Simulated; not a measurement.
Species: N2, SMILES `N#N` with one electron removed (charge 1, multiplicity 2), formula N2.

**Question.** How many basis functions does frozen-core CCSD(T)/cc-pVTZ // PBE0-D4/def2-TZVP use, how many core orbitals are frozen, and how many electrons are correlated?

**Answer.** 60 basis functions and 2 frozen orbitals, which leaves 9 correlated electrons. Core time is of the order of seconds.
